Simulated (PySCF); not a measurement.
PySCF input:

```python
from pyscf import gto, scf, dft

mol = gto.M(
    atom='''
    C    -0.00000000   -0.00000000   -0.52559507
    N     0.00000000    0.00000000    0.68179640
    H    -0.00000000   -0.00000000   -1.61900441
    ''',
    basis='def2-tzvpd',
    charge=1,
    spin=1,
    symmetry='C2v',
    verbose=4,
)

mf = dft.UKS(mol, xc='bp86').density_fit(auxbasis='def2-universal-jkfit')
mf.grids.level = 3
mf.conv_tol = 1e-9
mf.max_cycle = 100
mf.max_memory = 1500
mf.kernel()
if not mf.converged:
    mf = mf.newton()
    mf.kernel(mf.make_rdm1())
mf.analyze()
```

Problem. What final total energy does it print?

Solution. -92.96196 Eh (BP86/def2-TZVPD).
